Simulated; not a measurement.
Rock-salt ScN: bulk modulus by level of theory

No measured value is used here.

```json
[
 {"level (code)": "LDA", "value (GPa)": "…", "cell (Å³/atom)": "10.85"},
 {"level (code)": "PBE", "value (GPa)": "…", "cell (Å³/atom)": "11.48"},
 {"level (code)": "PBEsol", "value (GPa)": "213", "cell (Å³/atom)": "11.13"},
 {"level (code)": "r²SCAN", "value (GPa)": "213", "cell (Å³/atom)": "11.38"},
 {"level (code)": "B3LYP (VWN-RPA form)", "value (GPa)": "207", "cell (Å³/atom)": "11.56"},
 {"level (code)": "HSE06", "value (GPa)": "217", "cell (Å³/atom)": "11.30"},
 {"level (code)": "PBE0", "value (GPa)": "217", "cell (Å³/atom)": "11.30"},
 {"level (code)": "Hartree–Fock", "value (GPa)": "218", "cell (Å³/atom)": "11.87"}
]
```

Task: Some entries are withheld; supply them.

Result: 
- LDA, value (GPa): 228
- PBE, value (GPa): 198

Each level is taken at its own relaxed cell. Cutoffs and k meshes differ between the levels. The program's density-functional and Hartree–Fock values are scalar-relativistic unless marked +SOC, with PAW data made under PBE.
